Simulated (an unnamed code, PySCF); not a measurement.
System: sum formula SiN$_{3}$H$_{6}$ (charge 0, doublet). It need not be the lowest isomer of its formula. SMILES: [NH][SiH](N)N
Structure (B3LYP-D3(BJ)/def2-TZVP (unnamed code) minimum search):
```
Si
N 1 1.7084
H 2 1.0077 1 119.94
H 2 1.0084 3 111.41 1 -148.63
N 1 1.7138 2 105.89 3 159.09
H 5 1.0060 1 122.75 2 163.53
H 5 1.0073 6 112.21 1 -157.26
N 1 1.7553 2 116.00 3 -80.16
H 8 1.0231 1 115.21 2 -164.47
H 1 1.4895 2 105.13 3 32.95
```
Charge 0, spin multiplicity 2.


Quantity: enthalpy of formation at 298 K (from the atomisation energy, B3LYP-D3(BJ)/def2-TZVP harmonic zero-point and thermal terms from PySCF, and the atoms' enthalpies of formation in the G2/97 table, which holds older values for B and Si; no spin-orbit terms, and no core term in the frozen-core levels), in eV. Valence correlation only, unless marked. UHF or UKS for open shells. Spin-orbit coupling is left out. No relativistic terms. The coupled-cluster limit lacks core correlation, which all-electron functionals hold. Basis-set limits of correlation are two-point, X^-3; Hartree-Fock from the larger set.

```json
[
 {"level": "BLYP-D4/def2-TZVPD", "program": "unnamed code + dftd4", "enthalpy of formation at 298 K (eV)": "-0.51"},
 {"level": "PBE0/def2-SVP", "program": "unnamed code", "enthalpy of formation at 298 K (eV)": "0.77"},
 {"level": "r2SCAN0-D4/def2-TZVPD", "program": "unnamed code + dftd4", "enthalpy of formation at 298 K (eV)": "0.72"},
 {"level": "B2GP-PLYP-D3(BJ)/def2-TZVPD", "program": "unnamed code + dftd3", "enthalpy of formation at 298 K (eV)": "0.41"},
 {"level": "RPA@PBE/cc-pV(Q+d)Z", "program": "unnamed code", "enthalpy of formation at 298 K (eV)": "1.37"},
 {"level": "SCS-MP2/STO-3G", "program": "unnamed code", "enthalpy of formation at 298 K (eV)": "6.18"},
 {"level": "SCS-MP2/6-31G*", "program": "unnamed code", "enthalpy of formation at 298 K (eV)": "4.83"},
 {"level": "CCSD/CBS(aug-cc-pV(T+d)Z,aug-cc-pV(Q+d)Z)", "program": "unnamed code", "enthalpy of formation at 298 K (eV)": "0.44"},
 {"level": "CCSD(T)/cc-pVTZ", "program": "unnamed code", "enthalpy of formation at 298 K (eV)": "1.42"},
 {"level": "CCSD(T)/CBS(aug-cc-pV(T+d)Z,aug-cc-pV(Q+d)Z)", "program": "unnamed code", "enthalpy of formation at 298 K (eV)": "-0.14"}
]
```
